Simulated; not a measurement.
A made-up structure of C₂H₄OS, closed shell:

```xyz
8
angstrom
C -0.6890 0.9608 -0.5547
C 0.2908 0.0180 0.0339
O 1.7810 0.2990 0.0225
S -0.1686 -1.6854 0.9022
H -0.3013 1.9613 -1.0619
H -1.8676 0.7522 -0.5371
H 2.2833 -0.4973 0.4427
H -1.3285 -1.8085 0.7525
```

It is relaxed with PBE-D4/def2-SVP and then PBE0-D4/def2-TZVP. Atoms count as bonded within 1.22 times the sum of their covalent radii (H–H: 0.88 Å). The end point is not checked to be a true minimum.

(1) Does its bonding change? (A judgement: the text doesn't fix the answer.)

## Answers

(1) The calculation gives: No: no bond forms or breaks.

Where it ends: The first stage lowers the energy by 2.17 eV in 13 steps. It ends as C₂H₄OS (C=C(O)S):
```csv
atom,x (Å),y (Å),z (Å)
C1,-0.6173,0.8751,-0.4628
C2,0.2513,0.0671,0.1313
O3,1.5852,0.2974,0.0831
S4,-0.1772,-1.3473,1.1162
H5,-0.2563,1.6796,-1.0906
H6,-1.6800,0.7552,-0.3182
H7,2.0517,-0.5336,0.2228
H8,-1.1575,-1.7935,0.3183
```

For scale, one of the runs: PBE0-D4/def2-TZVP relaxation, 154 basis functions, launched by `dft run in.yaml --threads 2 --pin off --events-out ev --progress --plain --max-ram 4352MiB`. Hardware: 2 CPU threads of an Arm Neoverse V2, shared host. Wall time about 43 s.
